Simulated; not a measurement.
Molecule: AlH, charge 0, multiplicity 1. 
Geometry from a B3LYP-D3(BJ)/def2-TZVP optimisation:
```
Al
H 1 1.6619
```
Charge 0, spin multiplicity 1.

Computed values are from the program. Valence correlation only, unless marked. Open shells are spin-unrestricted. Spin-orbit coupling is left out. Non-relativistic. CBS marks a two-point X^-3 extrapolation of the correlation energy; Hartree-Fock from the larger set (for Q and 5 zeta extrapolated as (X+1)exp(-9√X)).

The Hartree-Fock reference is unstable (checked in the largest basis), which strains HF and MP2. 

Q: What is the T1 diagnostic at CCSD/cc-pV(5+d)Z?

A: 0.014.

Q: What is the vertical ionisation energy (to the doublet) at CCSD(T)/CBS(aug-cc-pV(T+d)Z,aug-cc-pV(Q+d)Z)?

A: 8.30 eV.

Q: What is the total energy at CCSD(T)/CBS(cc-pV(Q+d)Z,cc-pV(5+d)Z)?

A: -242.5524 Eh.

Q: What is the dipole moment at CCSD(T)/aug-cc-pV(D+d)Z?

A: 0.20 D.

Q: What is the atomisation energy De at CCSD(T)/CBS(cc-pV(Q+d)Z,cc-pV(5+d)Z)?

A: 308.1 kJ/mol.
